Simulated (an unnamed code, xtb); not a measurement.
One start relaxed at several levels (xtb for GFN2-xTB, else the unnamed code in def2-TZVP; correlated levels with the program's default frozen cores; the unnamed code runs restricted): [CH3O]+ (intended: SMILES C=[OH+]), bond C1-H4 stretched by 0.5 A.

```xyz
5

C      0.1144    -0.2870     0.2334
O      0.5117     0.4570    -0.6515
H      0.8372    -1.0075     0.6439
H     -1.3658    -0.2893     0.8365
H     -0.0974     1.1268    -1.0624
```
Charge +1, spin multiplicity 1.

Bonds are judged by distance (1.2 times the sum of covalent radii, 1.32 for bridging hydrogen, 1.5 where pieces are held stiffly; atoms across a flat four-ring of two O, N, S or halogen bridges, and doubly bridged s-block atoms, are not joined).

```csv
level,first stationary point,lowering from it (kcal/mol),final structure,point group,C–O bonds (Å),C–H bonds (Å),O–H bonds (Å),lowest mode (cm⁻¹),"rough cost (core-s, shared machine)"
GFN2-xTB,minimum,0.0,same bonds,Cs,1.222,1.098 to 1.100,0.993,1011,-
HF,minimum,0.0,same bonds,Cs,1.226,1.079 to 1.081,0.960,1048,10
MP2,minimum,0.0,same bonds,Cs,1.247,1.087 to 1.089,0.986,1048,30
CCSD(T),minimum,0.0,same bonds,Cs,1.251,1.090 to 1.092,0.985,1032,200
```
